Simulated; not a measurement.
# AlSiH₄O radical: an energy map over two coordinates

Aim: map the energy of AlH₄OSi, SMILES [OH][AlH][SiH2], spin multiplicity 2 over two coordinates, and find its wells, ridges and stiffness.

The runs use an electronic-structure code; UKS PBE0-D4/def2-TZVP.

## (1) The system as given

SMILES `[OH][AlH][SiH2]`, 7 atoms, charge 0, spin multiplicity 2.

Atoms are counted from 1 here; the program's logs count them from 0.

Bond lengths: O1–Al2 1.722 Å, O1–H4 0.970 Å, Al2–Si3 2.401 Å, Al2–H5 1.592 Å, Si3–H6 1.504 Å, Si3–H7 1.506 Å. Angles: Al2–O1–H4 125.5°, O1–Al2–Si3 121.8°, O1–Al2–H5 114.9°, Si3–Al2–H5 123.3°, Al2–Si3–H6 123.1°, Al2–Si3–H7 124.5°, H6–Si3–H7 110.0°.

Coordinates:

```
O    -1.7054   -0.6250   -1.1569
Al   -0.3419    0.3844   -0.8623
Si    0.9822    0.1706    1.1295
H    -2.0048   -1.3483   -0.5845
H    -0.0746    1.4923   -1.9736
H     2.2987    0.8735    1.3195
H     0.8457   -0.9475    2.1284
```

This geometry comes from a loose relaxation at PBE in a small basis, which is not shown.

## (2) Relaxing the molecule

Input file input.yaml:

```yaml
crystal:
  periodic: [false, false, false]
  atoms:
    - { symbol: O, position_ang: [-1.705367, -0.625024, -1.156932] }
    - { symbol: Al, position_ang: [-0.341862, 0.3844, -0.862346] }
    - { symbol: Si, position_ang: [0.982154, 0.170649, 1.129454] }
    - { symbol: H, position_ang: [-2.00481, -1.348319, -0.584485] }
    - { symbol: H, position_ang: [-0.074565, 1.492325, -1.973621] }
    - { symbol: H, position_ang: [2.298738, 0.873495, 1.319486] }
    - { symbol: H, position_ang: [0.845722, -0.947527, 2.128443] }
magnetization:
  spin_polarized: true
  initial_magnetization: 1
basis:
  gaussian: { orbitals: def2-TZVP }
hamiltonian:
  xc: pbe0
  dispersion: d4
output:
  forces: true
relax:
  f_tol: 0.003
  max_steps: 120
```

The run is started by

```bash
dft run input.yaml --threads 1 --pin off --max-ram 2560MiB --backend cpu --events-out ev --progress --plain --runs-dir out
```

Standard output (excerpt; [...] marks lines left out):

```text
Warning: RAYON_NUM_THREADS=1 ignored (pool sized by the plan → 1); use --threads N
[...]
Functional definition: PBE0
[...]
874 factors; their error is unknown
[...]
mean field -16579.44036410 eV, -609.2831954322 hartree, gradient 5.2e-5 eV, S^2 0.756957; 0 other end points of the search recorded, 0 dependent functions left out
[...]
reference -16579.44039818 eV, -609.2831966849 hartree; 20, 19 occupied and 109, 110 virtual orbitals, 874 factors
relax step   1: F+E_penalty+E_count = -16579.54088962 eV  Δ(F+E_penalty+E_count) = +0.000e0 eV  max|allowed force component| = 5.801e-1 eV/Å  Δτ_max = 0.0000 Å  (29 SCF iters, accepted)
[...]
relax step   3: F+E_penalty+E_count = -16579.56694041 eV  Δ(F+E_penalty+E_count) = -3.942e-3 eV  max|allowed force component| = 8.764e-2 eV/Å  Δτ_max = 0.0182 Å  (33 SCF iters, accepted)
[...]
relax step   5: F+E_penalty+E_count = -16579.56826334 eV  Δ(F+E_penalty+E_count) = -6.762e-4 eV  max|allowed force component| = 2.002e-2 eV/Å  Δτ_max = 0.0537 Å  (32 SCF iters, accepted)
[...]
relax step   7: F+E_penalty+E_count = -16579.56842982 eV  Δ(F+E_penalty+E_count) = -6.397e-5 eV  max|allowed force component| = 2.568e-3 eV/Å  Δτ_max = 0.0113 Å  (32 SCF iters, accepted)
[...]
relax step   9: F+E_penalty+E_count = -16579.56844684 eV  Δ(F+E_penalty+E_count) = -4.937e-6 eV  max|allowed force component| = 7.192e-3 eV/Å  Δτ_max = 0.0055 Å  (27 SCF iters, accepted)
[...]
relax step  10: F+E_penalty+E_count = -16579.56844999 eV  Δ(F+E_penalty+E_count) = -3.145e-6 eV  max|allowed force component| = 3.504e-3 eV/Å  Δτ_max = 0.0073 Å  (27 SCF iters, accepted)
[...]
relax step  11: F+E_penalty+E_count = -16579.56845171 eV  Δ(F+E_penalty+E_count) = -1.724e-6 eV  max|allowed force component| = 1.277e-3 eV/Å  Δτ_max = 0.0022 Å  (26 SCF iters, accepted)
874 factors; their error is unknown
[...]
mean field -16579.46675602 eV, -609.2841653175 hartree, gradient 1.2e-5 eV, S^2 0.756708; 1 other end points of the search recorded, 0 dependent functions left out
[...]
reference -16579.46679004 eV, -609.2841665679 hartree; 20, 19 occupied and 109, 110 virtual orbitals, 874 factors
Total energy: -16579.56848574 eV, -609.2879038158 hartree
Atom 0 at    -1.693962    -0.617135    -1.122125 Å, force    -0.000116    -0.000074    -0.000455 eV/Å
Atom 1 at    -0.347491     0.385394    -0.881887 Å, force     0.000724    -0.000408     0.001277 eV/Å
Atom 2 at     1.025955     0.087630     1.044336 Å, force     0.000783     0.001143    -0.000632 eV/Å
Atom 3 at    -1.957743    -1.317308    -0.528140 Å, force     0.000092     0.000026     0.000257 eV/Å
Atom 4 at    -0.060930     1.491616    -1.967478 Å, force    -0.000072    -0.000090     0.000345 eV/Å
Atom 5 at     2.226113     0.906161     1.355318 Å, force    -0.001181    -0.001111    -0.000140 eV/Å
Atom 6 at     0.808067    -0.936359     2.099976 Å, force    -0.000231     0.000515    -0.000652 eV/Å
Dipole moment:     0.033395    -0.147664     0.225509 e Å
```

Wall time 61 s (1 thread of Arm Neoverse V2, shared host); peak memory 0.27 GiB.

The steps of the relaxation:

```
step  energy from step 1 (eV)  largest force component (eV/Å)
   1                   0.0000                          0.5801
   2                  -0.0221                          0.3492
   3                  -0.0261                          0.0876
   4                  -0.0267                          0.0175
   5                  -0.0274                          0.0200
   6                  -0.0275                          0.0121
   7                  -0.0275                          0.0026
   8                  -0.0276                          0.0085
   9                  -0.0276                          0.0072
  10                  -0.0276                          0.0035
  11                  -0.0276                          0.0013
```

Bond lengths before and after, largest changes first:

```
   bond  before (Å)  after (Å)  change (Å)
 O1–Al2       1.722      1.696      -0.026
 Si3–H7       1.506      1.487      -0.019
 Si3–H6       1.504      1.486      -0.019
Al2–Si3       2.401      2.384      -0.017
 Al2–H5       1.592      1.576      -0.016
  O1–H4       0.970      0.955      -0.014
```

## (3) The grid

The axes are (1) umbrella angle at Si3 (between each of its bonds and their common axis; 90 is planar): 9 values from 66 to 114 °; (2) change of the bonds Si3–Al2, Si3–H6, Si3–H7, all alike: 9 values from −0.196 to 0.304 Å.

Nothing else is relaxed (all other coordinates rigid). Energies count from the relaxed molecule at the same level. Points are written as (first, second).

Below, 3 of the grid's runs; all are launched alike.

## (4) Point (90°, 0.179 Å)

Input file input.yaml:

```yaml
crystal:
  periodic: [false, false, false]
  atoms:
    - { symbol: O, position_ang: [-1.797377, -0.594434, -1.266455] }
    - { symbol: Al, position_ang: [-0.450829, 0.408009, -1.026285] }
    - { symbol: Si, position_ang: [1.025955, 0.08763, 1.044336] }
    - { symbol: H, position_ang: [-2.06112, -1.294649, -0.672504] }
    - { symbol: H, position_ang: [-0.164345, 1.514318, -2.111809] }
    - { symbol: H, position_ang: [2.370568, 1.004954, 1.392921] }
    - { symbol: H, position_ang: [0.781683, -1.059475, 2.227206] }
magnetization:
  spin_polarized: true
  initial_magnetization: 1
basis:
  gaussian: { orbitals: def2-TZVP }
hamiltonian:
  xc: pbe0
  dispersion: d4
output:
  forces: true
```

The run is started by

```bash
dft run input.yaml --threads 1 --pin off --max-ram 2560MiB --backend cpu --events-out ev --progress --plain --runs-dir out
```

Standard output (excerpt; [...] marks lines left out):

```text
Warning: RAYON_NUM_THREADS=1 ignored (pool sized by the plan → 1); use --threads N
[...]
Functional definition: PBE0
[...]
874 factors; their error is unknown
[...]
mean field -16578.89818274 eV, -609.2632706347 hartree, gradient 3.6e-5 eV, S^2 0.758039; 0 other end points of the search recorded, 0 dependent functions left out
[...]
reference -16578.89821716 eV, -609.2632718998 hartree; 20, 19 occupied and 109, 110 virtual orbitals, 874 factors
Total energy: -16578.99721178 eV, -609.2669098848 hartree
Atom 0 at    -1.797377    -0.594434    -1.266455 Å, force     0.131892     0.077692     0.049138 eV/Å
Atom 1 at    -0.450829     0.408009    -1.026285 Å, force     0.588084    -0.196713     0.912747 eV/Å
Atom 2 at     1.025955     0.087630     1.044336 Å, force     0.670519    -0.124227     0.913099 eV/Å
Atom 3 at    -2.061120    -1.294649    -0.672504 Å, force    -0.008589    -0.018279     0.013785 eV/Å
Atom 4 at    -0.164345     1.514318    -2.111809 Å, force     0.028795    -0.022766     0.061563 eV/Å
Atom 5 at     2.370568     1.004954     1.392921 Å, force    -1.744192    -1.206110    -0.431777 eV/Å
Atom 6 at     0.781683    -1.059475     2.227206 Å, force     0.333492     1.490404    -1.518554 eV/Å
Dipole moment:    -0.061950    -0.121785     0.085121 e Å
```

Wall time 5.2 s (1 thread of Arm Neoverse V2, shared host); peak memory 0.26 GiB.

Energy on the map's scale: 55 kJ/mol.

## (5) Grid point (84°, 0.241 Å)

Input file input.yaml:

```yaml
crystal:
  periodic: [false, false, false]
  atoms:
    - { symbol: O, position_ang: [-2.029356, -0.35517, -1.117051] }
    - { symbol: Al, position_ang: [-0.635103, 0.590944, -0.925505] }
    - { symbol: Si, position_ang: [1.025955, 0.08763, 1.044336] }
    - { symbol: H, position_ang: [-2.269564, -1.083108, -0.546923] }
    - { symbol: H, position_ang: [-0.396785, 1.753994, -1.962267] }
    - { symbol: H, position_ang: [2.30986, 1.150303, 1.495499] }
    - { symbol: H, position_ang: [0.670764, -0.979182, 2.356147] }
magnetization:
  spin_polarized: true
  initial_magnetization: 1
basis:
  gaussian: { orbitals: def2-TZVP }
hamiltonian:
  xc: pbe0
  dispersion: d4
output:
  forces: true
```

The run is started by

```bash
dft run input.yaml --threads 1 --pin off --max-ram 2560MiB --backend cpu --events-out ev --progress --plain --runs-dir out
```

Standard output (excerpt; [...] marks lines left out):

```text
Warning: RAYON_NUM_THREADS=1 ignored (pool sized by the plan → 1); use --threads N
[...]
Functional definition: PBE0
[...]
874 factors; their error is unknown
[...]
mean field -16578.54012541 eV, -609.2501122708 hartree, gradient 7.2e-5 eV, S^2 0.758438; 0 other end points of the search recorded, 0 dependent functions left out
[...]
reference -16578.54015986 eV, -609.2501135366 hartree; 20, 19 occupied and 109, 110 virtual orbitals, 874 factors
Total energy: -16578.64028913 eV, -609.2537932195 hartree
Atom 0 at    -2.029356    -0.355170    -1.117051 Å, force     0.201571     0.058197     0.018944 eV/Å
Atom 1 at    -0.635103     0.590944    -0.925505 Å, force     0.640130    -0.202220     1.084356 eV/Å
Atom 2 at     1.025955     0.087630     1.044336 Å, force     0.550308     0.131439     1.314560 eV/Å
Atom 3 at    -2.269564    -1.083108    -0.546923 Å, force    -0.014696    -0.020933     0.022529 eV/Å
Atom 4 at    -0.396785     1.753994    -1.962267 Å, force     0.063001    -0.059437     0.032561 eV/Å
Atom 5 at     2.309860     1.150303     1.495499 Å, force    -1.924074    -1.515622    -0.606960 eV/Å
Atom 6 at     0.670764    -0.979182     2.356147 Å, force     0.483761     1.608577    -1.865990 eV/Å
Dipole moment:    -0.090012    -0.125911     0.015254 e Å
```

Wall time 4.9 s (1 thread of Arm Neoverse V2, shared host); peak memory 0.26 GiB.

Energy on the map's scale: 90 kJ/mol.

## (6) The run at (90°, −0.009 Å)

Input file input.yaml:

```yaml
crystal:
  periodic: [false, false, false]
  atoms:
    - { symbol: O, position_ang: [-1.689069, -0.617931, -1.114596] }
    - { symbol: Al, position_ang: [-0.342522, 0.384513, -0.874426] }
    - { symbol: Si, position_ang: [1.025955, 0.08763, 1.044336] }
    - { symbol: H, position_ang: [-1.952812, -1.318145, -0.520644] }
    - { symbol: H, position_ang: [-0.056037, 1.490821, -1.959949] }
    - { symbol: H, position_ang: [2.218709, 0.901353, 1.353553] }
    - { symbol: H, position_ang: [0.809252, -0.93001, 2.093704] }
magnetization:
  spin_polarized: true
  initial_magnetization: 1
basis:
  gaussian: { orbitals: def2-TZVP }
hamiltonian:
  xc: pbe0
  dispersion: d4
output:
  forces: true
```

The run is started by

```bash
dft run input.yaml --threads 1 --pin off --max-ram 2560MiB --backend cpu --events-out ev --progress --plain --runs-dir out
```

Standard output (excerpt; [...] marks lines left out):

```text
Warning: RAYON_NUM_THREADS=1 ignored (pool sized by the plan → 1); use --threads N
[...]
Functional definition: PBE0
[...]
874 factors; their error is unknown
[...]
mean field -16579.46472106 eV, -609.2840905340 hartree, gradient 4.5e-5 eV, S^2 0.756654; 0 other end points of the search recorded, 0 dependent functions left out
[...]
reference -16579.46475504 eV, -609.2840917830 hartree; 20, 19 occupied and 109, 110 virtual orbitals, 874 factors
Total energy: -16579.56664738 eV, -609.2878362572 hartree
Atom 0 at    -1.689069    -0.617931    -1.114596 Å, force    -0.006898    -0.004216    -0.002930 eV/Å
Atom 1 at    -0.342522     0.384513    -0.874426 Å, force    -0.043627     0.012765    -0.065163 eV/Å
Atom 2 at     1.025955     0.087630     1.044336 Å, force    -0.054751     0.011652    -0.076553 eV/Å
Atom 3 at    -1.952812    -1.318145    -0.520644 Å, force     0.000380     0.000822    -0.000422 eV/Å
Atom 4 at    -0.056037     1.490821    -1.959949 Å, force    -0.001365     0.001385    -0.003095 eV/Å
Atom 5 at     2.218709     0.901353     1.353553 Å, force     0.131642     0.090479     0.033028 eV/Å
Atom 6 at     0.809252    -0.930010     2.093704 Å, force    -0.025380    -0.112886     0.115135 eV/Å
Dipole moment:     0.037750    -0.148938     0.231939 e Å
```

Run time: 4.9 s. Hardware: 1 thread of Arm Neoverse V2, shared host; peak memory 0.26 GiB.

Energy on the map's scale: 0.18 kJ/mol.

## (7) All points together

76 points were computed, 5 more follow by symmetry. Energies in kJ/mol, from the relaxed molecule at the same level:

```
change of the bonds Si3–Al2, Si3–H6, Si3–H7, all alike (Å) ↓, umbrella angle at Si3 (between each of its bonds and their common axis; 90 is planar) (°) →   66   72   78   84   90   96  102  108  114
                                                                                                                                                    0.304  125  121  125  131  134  131  125  121  125
                                                                                                                                                    0.241   88   83   85   90   92   90   85   83   88
                                                                                                                                                    0.179   58   51   51   54   55   54   51   51   58
                                                                                                                                                    0.116   34   25   23   24   25   24   23   25   34
                                                                                                                                                    0.054   21   10    6    6    6    6    6   10   21
                                                                                                                                                   −0.009   22    9    3    1    0    1    3    9   22
                                                                                                                                                   −0.071   40   25   17   13   12   13   17   25   40
                                                                                                                                                   −0.134   81   65   55   50   48   50   55   65   81
                                                                                                                                                   −0.196  152  134  122  115  113  115  122  134  152
```

The largest force on an atom (eV/Å) at each point:

```csv
"change of the bonds Si3–Al2, Si3–H6, Si3–H7, all alike (Å) ↓, umbrella angle at Si3 (between each of its bonds and their common axis; 90 is planar) (°) →",66,72,78,84,90,96,102,108,114
0.304,3.32,2.62,2.70,2.76,2.79,2.76,2.70,2.62,3.32
0.241,3.12,2.42,2.46,2.52,2.55,2.52,2.46,2.42,3.12
0.179,2.77,2.15,2.08,2.14,2.16,2.14,2.08,2.15,2.77
0.116,2.23,1.73,1.53,1.59,1.61,1.59,1.53,1.73,2.23
0.054,1.48,1.12,0.79,0.84,0.86,0.84,0.79,1.12,1.48
−0.009,0.61,0.40,0.26,0.19,0.16,0.19,0.26,0.40,0.61
−0.071,1.82,1.67,1.57,1.51,1.49,1.51,1.57,1.67,1.82
−0.134,3.56,3.43,3.34,3.29,3.27,3.29,3.34,3.43,3.56
−0.196,5.82,5.70,5.61,5.56,5.54,5.56,5.61,5.70,5.82
```

## (8) Outcome

| quantity | value |
| --- | --- |
| lowest point | (90°, −0.009 Å), 0.18 kJ/mol |
| highest computed point | (114°, −0.196 Å), 152 kJ/mol above the lowest |
| largest force on an atom (eV/Å) | 0.16 at (90°, −0.009 Å) to 5.82 at (66°, −0.196 Å); 0.16 at the lowest point |
| time for the whole task | 8.2 min on 1 thread, shared host |

The lowest computed point is at (90°, −0.009 Å), 0.18 kJ/mol from the relaxed molecule at the same level. The grid is coarse, so the true minimum lies between grid points and may sit elsewhere than the lowest one. The highest computed point, (114°, −0.196 Å), lies 152 kJ/mol above the lowest.
